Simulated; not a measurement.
fcc Ir was calculated with HSE06 (PAW).

An unreconstructed slab of the (110) face, relaxed with r²SCAN and not again with HSE06 (which leaves forces up to 0.38 eV/Å), has 8 atoms, two equal faces of 10.455 Å² each and an energy of -95491.1499 eV. A bulk cell of 2 atoms with the same orientation and in-plane k mesh has -23873.8727 eV. Energies are extrapolated to zero smearing.

Numerical settings: plane-wave cutoff 500 eV, 8×10×1 k mesh (along the axes of the cell as run), Fermi–Dirac smearing 0.1 eV, scalar-relativistic PAW data made under PBE.

Worked out: γ = (E_slab − N E_bulk per atom)/2A = [-95491.1499 − 8 × (-23873.8727/2)]/(2 × 10.455) = 0.2076 eV/Å². With 16.022 J/m² per eV/Å² this is 3.33 J/m², or 2.17 eV per surface cell and face.

Note: exact exchange on metals is sensitive to the k mesh and can open a false gap; the run warned that its exchange threshold was loose for the stress.

The program is a quantum-chemistry and plane-wave code.
